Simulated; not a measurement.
Born–Oppenheimer molecular dynamics of H₂N (3 atoms, charge -1, multiplicity 1). It starts from a relaxed structure.

Method: RKS PBE0/def2-SVP.

```
ensemble        : NVT, Langevin thermostat
time step       : 0.5 fs
steps asked     : 400
set temperature : 300 K
friction        : 0.02 /fs
seed            : 533790
```

Frames 0.5 fs apart, positions in Å, forces in eV/Å.

Velocities at 50.0 fs (Å/ps):

```
N 5.54 0.56 -2.17
H -2.58 -13.74 4.15
H -7.86 11.98 13.68
```

```xyz
3
Properties=species:S:1:pos:R:3:forces:R:3 time_fs=50.0 energy_less_start_eV=0.059 T=148
N 0.401 -0.308 0.057 1.55 1.56 -0.10
H -0.003 0.531 0.564 0.19 -0.16 -0.15
H -0.396 -0.894 0.191 -1.74 -1.40 0.24
3
Properties=species:S:1:pos:R:3:forces:R:3 time_fs=50.5 energy_less_start_eV=0.049 T=170
N 0.404 -0.307 0.057 1.31 1.33 -0.08
H -0.003 0.525 0.566 0.21 -0.02 -0.10
H -0.402 -0.889 0.197 -1.52 -1.31 0.19
3
Properties=species:S:1:pos:R:3:forces:R:3 time_fs=51.0 energy_less_start_eV=0.035 T=203
N 0.407 -0.307 0.056 0.92 1.00 -0.03
H -0.003 0.519 0.568 0.23 0.10 -0.07
H -0.412 -0.885 0.204 -1.15 -1.10 0.10
3
Properties=species:S:1:pos:R:3:forces:R:3 time_fs=51.5 energy_less_start_eV=0.022 T=257
N 0.410 -0.307 0.054 0.42 0.64 0.06
H -0.002 0.515 0.571 0.26 0.18 -0.05
H -0.424 -0.884 0.212 -0.68 -0.81 -0.01
3
Properties=species:S:1:pos:R:3:forces:R:3 time_fs=52.0 energy_less_start_eV=0.016 T=263
N 0.413 -0.306 0.053 -0.13 0.30 0.18
H -0.001 0.512 0.575 0.30 0.20 -0.06
H -0.439 -0.885 0.220 -0.17 -0.50 -0.12
3
Properties=species:S:1:pos:R:3:forces:R:3 time_fs=52.5 energy_less_start_eV=0.019 T=223
N 0.416 -0.305 0.052 -0.64 0.01 0.31
H 0.000 0.509 0.580 0.33 0.19 -0.08
H -0.453 -0.888 0.228 0.31 -0.20 -0.23
3
Properties=species:S:1:pos:R:3:forces:R:3 time_fs=53.0 energy_less_start_eV=0.030 T=208
N 0.419 -0.304 0.051 -1.07 -0.25 0.41
H 0.003 0.507 0.585 0.35 0.19 -0.09
H -0.466 -0.891 0.235 0.71 0.06 -0.32
3
Properties=species:S:1:pos:R:3:forces:R:3 time_fs=53.5 energy_less_start_eV=0.047 T=146
N 0.422 -0.303 0.050 -1.41 -0.43 0.50
H 0.007 0.506 0.590 0.38 0.17 -0.11
H -0.478 -0.893 0.241 1.03 0.26 -0.39
3
Properties=species:S:1:pos:R:3:forces:R:3 time_fs=54.0 energy_less_start_eV=0.063 T=113
N 0.424 -0.303 0.050 -1.66 -0.55 0.58
H 0.011 0.506 0.595 0.40 0.15 -0.13
H -0.487 -0.894 0.247 1.26 0.40 -0.45
3
Properties=species:S:1:pos:R:3:forces:R:3 time_fs=54.5 energy_less_start_eV=0.075 T=68
N 0.426 -0.303 0.049 -1.81 -0.61 0.64
H 0.017 0.507 0.599 0.41 0.12 -0.15
H -0.494 -0.894 0.252 1.40 0.49 -0.49
3
Properties=species:S:1:pos:R:3:forces:R:3 time_fs=55.0 energy_less_start_eV=0.080 T=43
N 0.427 -0.303 0.049 -1.87 -0.61 0.68
H 0.022 0.508 0.603 0.42 0.09 -0.17
H -0.495 -0.892 0.257 1.45 0.51 -0.51
3
Properties=species:S:1:pos:R:3:forces:R:3 time_fs=55.5 energy_less_start_eV=0.077 T=44
N 0.428 -0.302 0.049 -1.84 -0.57 0.68
H 0.027 0.508 0.606 0.43 0.09 -0.18
H -0.493 -0.888 0.259 1.40 0.47 -0.50
```

Of the whole run (200 fs, mean temperature of the second half 340 K): The mean temperature of the second half is 13 % above the set value. A run of 0.2 ps of so small a system gives no equilibrium averages. Limits of this set-up: an anion without diffuse functions, the dipole of an ion depends on the origin.

Run time: 55 s on 1 thread of Arm Neoverse V2, on a shared host, peak memory 0.08 GiB.
